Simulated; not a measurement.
Input file for the program: R-wB97M-V/def2-TZVPPD on C2H3N (SMILES CC#N) with ghost functions, monomers drawn apart or pushed together. Files ending in .json are basis or fitting sets from the Basis Set Exchange.

Input:
```yaml
crystal:
  periodic: [false, false, false]
  atoms:
    - {symbol: C, position_ang: [0.27261322, -1.34552726, 5.89527644]}
    - {symbol: C, position_ang: [0.26756559, -0.88504065, 4.51772509]}
    - {symbol: N, position_ang: [0.26388623, -0.52103151, 3.42977849]}
    - {symbol: H, position_ang: [-0.42133083, -2.17801265, 6.01241156]}
    - {symbol: H, position_ang: [1.27318508, -1.67675543, 6.17364422]}
    - {symbol: H, position_ang: [-0.03007947, -0.53608694, 6.55972930]}
basis:
  gaussian:
    orbitals: def2-TZVPPD.json
    ghost_atoms:
      - {symbol: Cl, position_ang: [0.24530721, 1.00910989, -1.14696121]}
      - {symbol: H, position_ang: [0.25030765, 0.59688010, 0.08579232]}
hamiltonian:
  xc: {name: wB97M-V}
scf: {lower_state_search: off}
```

Program output:

```
WARN dft: RAYON_NUM_THREADS=1 ignored (pool sized by the plan → 1); use --threads N
Functional definition: wB97M-V
these checks for a lower state are left out or cut short: stability, starts, cluster_reference, orbital_swaps, neighbouring_geometries, increment
integrals: 0.16 GiB planned
1079 factors; their error is unknown
integrals: 0.19 GiB planned
288 factors; integrals over basis functions are off by at most 5.3e-5 eV
mean field: 1.26 GiB planned
mean field evaluation 1: about -3608.7106 eV, gradient 4.2e1 eV
mean field evaluation 2: about -3608.5727 eV, gradient 4.5e1 eV
mean field evaluation 4: about -3612.3932 eV, gradient 1.7e0 eV
mean field evaluation 8: about -3612.4047 eV, gradient 9.5e-2 eV
mean field evaluation 16: about -3612.3950 eV, gradient 2.3e-5 eV
mean field -3612.39504881 eV, -132.7530694746 hartree, gradient 5.6e-6 eV, S^2 0.000000; 0 other end points of the search recorded, 0 dependent functions left out
reference -3612.39509428 eV, -132.7530711453 hartree; 11, 11 occupied and 219, 219 virtual orbitals, 1079 factors
Total energy: -3612.39509428 eV, -132.7530711453 hartree
Checks for a lower state left out: stability, starts, cluster_reference, orbital_swaps, neighbouring_geometries, increment
```

Self-consistency was reached.

Cost: roughly 7 core-seconds.
